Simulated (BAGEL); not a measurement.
# BPH6 (SMILES [BH3-][PH3+]) at PBE0/def2-SVPD (density fitting with qzvpp-jkfit)

What is the energy change on altering one bond length of BPH6 at PBE0/def2-SVPD (density fitting with qzvpp-jkfit)? 

The calculation is run with BAGEL 1.2.2.

12 further runs of the same task are left out: 12 set aside as unsound or not needed.

### 1 The structure to begin with

BPH6 has 8 atoms, charge 0, and is taken as a singlet. SMILES: `[BH3-][PH3+]`. The coordinates come from a PBE0-D4/def2-TZVP relaxation.

Bond lengths: B1–P2 1.910 Å, B1–H3 1.209 Å, B1–H4 1.209 Å, B1–H5 1.209 Å, P2–H6 1.408 Å, P2–H7 1.409 Å, P2–H8 1.408 Å. Some angles: B1–P2–H6 118.0°, B1–P2–H7 118.1°, B1–P2–H8 118.0°, P2–B1–H3 103.8°, P2–B1–H4 103.8°, P2–B1–H5 103.8°, H6–P2–H7 99.7°, H6–P2–H8 99.7°, H7–P2–H8 99.7°, H3–B1–H4 114.5°.

### 2 The energy at PBE0/def2-SVPD (density fitting with qzvpp-jkfit)

dft.json

```json
{ "bagel" : [

{
  "title" : "molecule",
  "basis" : "def2-svpd.json",
  "df_basis" : "qzvpp-jkfit",
  "angstrom" : "true",
  "geometry" : [
    { "atom" : "B", "xyz" : [   -0.556100,    0.227200,   -0.914000 ] },
    { "atom" : "P", "xyz" : [    0.433900,   -0.181600,    0.667700 ] },
    { "atom" : "H", "xyz" : [   -1.693400,    0.343100,   -0.520100 ] },
    { "atom" : "H", "xyz" : [   -0.367800,   -0.730200,   -1.628000 ] },
    { "atom" : "H", "xyz" : [   -0.055500,    1.254200,   -1.309900 ] },
    { "atom" : "H", "xyz" : [    0.418800,    0.755700,    1.718800 ] },
    { "atom" : "H", "xyz" : [    1.823100,   -0.380300,    0.547100 ] },
    { "atom" : "H", "xyz" : [    0.089200,   -1.345200,    1.382600 ] }
  ]
},
{ "title" : "ks", "xc_func" : "pbe0" },
{ "title" : "print", "file" : "orbitals.molden", "orbitals" : "true" }

]}
```

The basis set def2-SVPD is read from a file made from the Basis Set Exchange's data (not shown).

On the command line:

```bash
$ BAGEL_NUM_THREADS=1 BAGEL dft.json > dft.out
```

The log of the run:

```text
* using 1 threads per process

  ===============================================================
  ===============================================================

  *** Geometry ***

  { "atom" : "B", "xyz" : [     -1.050877,      0.429346,     -1.727210 ] },
  { "atom" : "P", "xyz" : [      0.819952,     -0.343174,      1.261770 ] },
  { "atom" : "H", "xyz" : [     -3.200062,      0.648365,     -0.982847 ] },
  { "atom" : "H", "xyz" : [     -0.695041,     -1.379878,     -3.076474 ] },
  { "atom" : "H", "xyz" : [     -0.104880,      2.370095,     -2.475352 ] },
  { "atom" : "H", "xyz" : [      0.791417,      1.428066,      3.248061 ] },
  { "atom" : "H", "xyz" : [      3.445160,     -0.718663,      1.033869 ] },
  { "atom" : "H", "xyz" : [      0.168564,     -2.542060,      2.612735 ] },

  Number of auxiliary basis functions:      311

  Since a DF basis is specified, we compute 2- and 3-index integrals:
    o Being stored without compression. Storage requirement is 0.021 GB

  Number of basis functions:       92
  Number of electrons      :       26

    * METHOD: MOLECULE                             0.10

  *** Kohn-Sham DFT ***

    * Removing 12750 points whose weight is below 1.00e-10
    * Grid points: 106498

  === Nuclear Repulsion ===
    59.5445171562

       - DIIS with orbital gradients will be used.

  === KS iteration (pbe0 / def2-svpd.json) ===
      0       -345.63501166          0.07932536           0.24
      1       -302.71011637          0.16956953           0.24
      2       -348.11461450          0.08795839           0.25
      3       -355.69363818          0.10465942           0.25
      4       -367.44699525          0.07151981           0.25
      5       -362.10736082          0.10358147           0.25
      6       -362.99428795          0.10543982           0.24
      7       -367.65471563          0.07082487           0.25
      8       -359.69740159          0.10239595           0.25
      9       -369.06893604          0.03314572           0.25
     10       -369.35625526          0.01825163           0.25
     11       -369.47684006          0.00443613           0.25
     12       -369.48418642          0.00099014           0.25
     13       -369.48460981          0.00023987           0.25
     14       -369.48463433          0.00005110           0.25
     15       -369.48463509          0.00000950           0.25
     16       -369.48463513          0.00000124           0.25
     17       -369.48463513          0.00000039           0.25
     18       -369.48463513          0.00000021           0.25
     19       -369.48463513          0.00000006           0.25
     20       -369.48463513          0.00000002           0.25
     21       -369.48463513          0.00000001           0.25
    * SCF iteration converged.

    * Permanent dipole moment:
           (   -0.828804,     0.342236,    -1.324206) a.u.

    * METHOD: KS                                   5.92

    * METHOD: PRINT                                0.02

  ===============================================================
```

It took 6.3 s on 1 thread of Arm Neoverse V1, shared host; peak memory 0.44 GiB.

### 3 The distorted shape, same level

input.json

```json
{ "bagel": [

{
  "title": "molecule",
  "basis": "def2-svpd.json",
  "df_basis": "qzvpp-jkfit",
  "angstrom": true,
  "geometry": [
    { "atom": "B", "xyz": [   -0.706277,   -0.080894,   -0.795232 ] },
    { "atom": "P", "xyz": [    0.283723,   -0.489694,    0.786468 ] },
    { "atom": "H", "xyz": [   -1.843577,    0.035006,   -0.401332 ] },
    { "atom": "H", "xyz": [   -0.517977,   -1.038294,   -1.509232 ] },
    { "atom": "H", "xyz": [   -0.055500,    1.254200,   -1.309900 ] },
    { "atom": "H", "xyz": [    0.268623,    0.447606,    1.837568 ] },
    { "atom": "H", "xyz": [    1.672923,   -0.688394,    0.665868 ] },
    { "atom": "H", "xyz": [   -0.060977,   -1.653294,    1.501368 ] }
  ]
},
{
  "title": "ks",
  "xc_func": "pbe0"
},
{
  "title": "print",
  "file": "orbitals.molden",
  "orbitals": true
}

]}
```

The basis set def2-SVPD is read from a file made from the Basis Set Exchange's data (not shown).

On the command line:

```bash
$ BAGEL_NUM_THREADS=1 BAGEL input.json > input.out
```

The log of the run:

```text
* using 1 threads per process

  ===============================================================
  ===============================================================

  *** Geometry ***

  { "atom" : "B", "xyz" : [     -1.334670,     -0.152868,     -1.502771 ] },
  { "atom" : "P", "xyz" : [      0.536159,     -0.925388,      1.486209 ] },
  { "atom" : "H", "xyz" : [     -3.483856,      0.066152,     -0.758408 ] },
  { "atom" : "H", "xyz" : [     -0.978835,     -1.962091,     -2.852035 ] },
  { "atom" : "H", "xyz" : [     -0.104880,      2.370095,     -2.475352 ] },
  { "atom" : "H", "xyz" : [      0.507624,      0.845853,      3.472500 ] },
  { "atom" : "H", "xyz" : [      3.161366,     -1.300876,      1.258308 ] },
  { "atom" : "H", "xyz" : [     -0.115230,     -3.124273,      2.837174 ] },

  Number of auxiliary basis functions:      311

  Since a DF basis is specified, we compute 2- and 3-index integrals:
    o Being stored without compression. Storage requirement is 0.021 GB

  Number of basis functions:       92
  Number of electrons      :       26

    * METHOD: MOLECULE                             0.10

  *** Kohn-Sham DFT ***

    * Removing 12402 points whose weight is below 1.00e-10
    * Grid points: 106846

  === Nuclear Repulsion ===
    58.6468589387

       - DIIS with orbital gradients will be used.

  === KS iteration (pbe0 / def2-svpd.json) ===
      0       -345.68779399          0.07572576           0.25
      1       -303.34104985          0.16461726           0.25
      2       -348.58750885          0.08528267           0.25
      3       -356.12090546          0.10340138           0.25
      4       -367.53267239          0.06887913           0.25
      5       -361.68150254          0.09392221           0.25
      6       -362.29863016          0.09302025           0.25
      7       -365.31224742          0.08978729           0.25
      8       -359.07043014          0.09650170           0.25
      9       -368.90450694          0.03813742           0.26
     10       -369.21737812          0.02455047           0.25
     11       -369.38414317          0.01288805           0.25
     12       -369.44947632          0.00375282           0.25
     13       -369.45481077          0.00138316           0.25
     14       -369.45557802          0.00014805           0.25
     15       -369.45558483          0.00004508           0.25
     16       -369.45558549          0.00000585           0.25
     17       -369.45558551          0.00000178           0.25
     18       -369.45558551          0.00000066           0.25
     19       -369.45558551          0.00000011           0.25
     20       -369.45558551          0.00000004           0.25
     21       -369.45558551          0.00000001           0.25
    * SCF iteration converged.

    * Permanent dipole moment:
           (   -0.748853,     0.543575,    -1.423596) a.u.

    * METHOD: KS                                   6.05

    * METHOD: PRINT                                0.02

  ===============================================================
```

It took 6.3 s on 1 thread of Arm Neoverse V1, shared host; peak memory 0.44 GiB.

### 4 Summary of results

Level: PBE0/def2-SVPD (density fitting with qzvpp-jkfit).

| quantity | value |
| --- | --- |
| first shape: total energy | -369.48464 Eh |
| first shape: dipole moment | 4.06 D |
| first shape: HOMO energy | -8.58 eV |
| first shape: LUMO energy | 0.12 eV |
| first shape: HOMO–LUMO gap | 8.69 eV |
| distorted shape: total energy | -369.45559 Eh |
| distorted shape: dipole moment | 4.32 D |
| distorted shape: HOMO energy | -7.73 eV |
| distorted shape: LUMO energy | 0.05 eV |
| distorted shape: HOMO–LUMO gap | 7.79 eV |
| energy change with the B1–H5 bond stretched from 1.209 to 1.572 Å | 0.790 eV |

**Reading.** With the B1–H5 bond stretched from 1.209 to 1.572 Å the energy rises by 0.79 eV (76.3 kJ/mol). The first shape isn't relaxed at this level, so the change isn't measured from a minimum.
